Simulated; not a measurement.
**What each rung costs, and what it gives**

The pair of CH4 (SMILES C, atoms 1–5) and CH2O2 (SMILES OC=O, atoms 6–10), both closed shells, in one local arrangement (a lower one may exist), relaxed at PBE0-D4/def2-TZVP:

C1  (-0.189, -0.161, -1.784)
H2  (-0.355, 0.073, -2.835)
H3  (-0.274, 0.754, -1.196)
H4  (0.810, -0.586, -1.676)
H5  (-0.942, -0.885, -1.466)
O6  (0.296, -0.759, 1.507)
C7  (0.193, 0.421, 2.117)
O8  (-0.042, 1.461, 1.577)
H9  (0.147, -0.615, 0.558)
H10  (0.357, 0.298, 3.198)
(Å)

Interaction energies are counterpoise-corrected; the time is that of the whole pair.

Computed with an electronic-structure code (basis: as named in each row); correlated methods freeze the cores. B3LYP uses VWN-RPA correlation. Extrapolation: Hartree–Fock as exp(−7.88 √X), correlation as X^−2.97.

Times are rough, for one single point on 4 threads of a shared host (Intel Xeon Platinum 8375C).

The estimate by CCSD(T) at an estimated basis limit (MP2 extrapolated from triple and quadruple zeta, plus CCSD(T) − MP2 in triple zeta) is -7.4 kJ/mol.

| method | basis | time (s) | interaction energy (kJ/mol) | method less estimate |
| --- | --- | --- | --- | --- |
| HF | STO-3G | under 1 | 4.2 | 11.6 |
| PBE-D4 | STO-3G | under 1 | -4.7 | 2.7 |
| SPW92 | def2-SVP | under 1 | -12.4 | -5.0 |
| B3LYP-D4 | 6-31G | under 1 | -6.9 | 0.4 |
| PBE-D4 | def2-SVP | under 1 | -7.0 | 0.3 |
| PBE0-D4 | def2-SVP | under 1 | -6.5 | 0.8 |
| PBE-D4 | def2-TZVPPD | 2 | -8.2 | -0.8 |
| BLYP-D4 | def2-TZVPPD | 2 | -5.6 | 1.8 |
| revPBE-D4 | def2-TZVPPD | 2 | -6.0 | 1.4 |
| wB97M-V | def2-SVP | 2 | -5.3 | 2.1 |
| B3LYP-D4 | def2-TZVPPD | 2 | -6.6 | 0.8 |
| HSE06-D4 | def2-TZVPPD | 2 | -7.9 | -0.5 |
| PBE0-D4 | def2-TZVPPD | 3 | -7.9 | -0.5 |
| CCSD(T) | def2-SVP | 3 | -1.0 | 6.4 |
| r2SCAN-D4 | def2-TZVPPD | 3 | -8.2 | -0.8 |
| B2PLYP | def2-TZVPPD | 5 | -3.8 | 3.6 |
| wB97X-V | def2-TZVPPD | 6 | -7.3 | 0.1 |
| B97M-V | def2-TZVPPD | 6 | -7.4 | 0.0 |
| wB97M-V | def2-TZVPPD | 6 | -7.1 | 0.3 |
| MP2 | def2-QZVPPD | 23 | -6.8 | 0.6 |
| CCSD(T) | def2-TZVPPD | 83 | -6.4 | 1.0 |

T1 diagnostic: at most 0.017.
